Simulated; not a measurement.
## Reading a saddle point

A first-order saddle point of CHF3, singlet, PBE0-D4/def2-TZVP, with one imaginary mode of 1226i cm⁻¹:

C1  (-0.084, -0.197, -0.409)
F2  (-0.089, -1.415, -0.028)
F3  (1.027, 0.076, -0.976)
H4  (-0.716, 0.648, 0.177)
F5  (-0.138, 0.889, 1.236)
(Å)

Program: an electronic-structure code. Basis: def2-TZVPP and def2-QZVPP. Cores are frozen in the correlated methods. Extrapolation: Hartree–Fock as exp(−7.88 √X), correlation as X^−2.97.

**Question.** Which contacts change along the imaginary mode, and what lies on either side? (A judgement: the text doesn't fix the answer.)

**Answer.** Computed: The step is CF₂ + HF → CHF₃ ([F][CH]([F])[F]), with the molecules in contact on both sides. Shortening one way: C1–H4, C1–F5; lengthening the same way: H4–F5.
| pair | one side (Å) | saddle (Å) | other side (Å) |
| --- | --- | --- | --- |
| C1–H4 | 1.87 | 1.21 | 1.09 |
| C1–F5 | 2.82 | 1.97 | 1.33 |
| H4–F5 | 0.94 | 1.23 | 2.00 |

**Question.** Which side is lower, and how far does the saddle lie above each? (Judge from chemistry; the value comes from the calculation.)

**Answer.** The calculation gives: The side with C1–H4, C1–F5 short is lower by 219.9 kJ/mol; the saddle lies 323.0 kJ/mol above it and 103.1 kJ/mol above the other (CCSD(T) at an estimated basis limit (MP2 extrapolated from triple and quadruple zeta, plus CCSD(T) − MP2 in triple zeta); electronic energies).

The T1 diagnostic stays at or below 0.020.

Labels in which every atom is bracketed show which atoms are joined, not bond orders.

For scale, one of the runs: CCSD(T)/def2-TZVPP, 138 basis functions, launched by `dft run in.yaml --threads 2 --pin off --events-out ev --progress --plain --max-ram 4352MiB`. Hardware: 2 CPU threads, shared host. Wall time 19 s; peak host memory 0.9 GiB.
